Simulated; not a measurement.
System: solid ammonia. Method: PBE-D4 (PAW).

Run with plane-wave cutoff 520 eV, 8×8×8 k mesh, Fermi–Dirac smearing 0.01 eV, scalar-relativistic PAW data made under PBE.

Cell (relaxed at this level):

```
H3N
1.0
    5.02341     0.00000     0.00000
    0.00000     5.02341     0.00000
    0.00000     0.00000     5.02341
H N
12 4
Cartesian
  3.65138   3.01430   0.68240
  1.13968   4.52081   4.34101
  3.19410   3.88373   2.00911
  0.50260   1.82930   1.37203
  0.68240   3.65138   3.01430
  4.34101   1.13968   4.52081
  1.82930   1.37203   0.50260
  2.00911   3.19410   3.88373
  3.01430   0.68240   3.65138
  4.52081   4.34101   1.13968
  1.37203   0.50260   1.82930
  3.88373   2.00911   3.19410
  4.00785   3.52726   1.49615
  1.49615   4.00785   3.52726
  1.01556   1.01556   1.01556
  3.52726   1.49615   4.00785
```

Give the computed bulk modulus B0 and band gap.


bulk modulus B0: 8.58 GPa
band gap: 4.45 eV (direct)

Note: the bulk modulus comes from volumes at which shape and atoms were relaxed.

Static lattice: no zero-point or thermal effects.
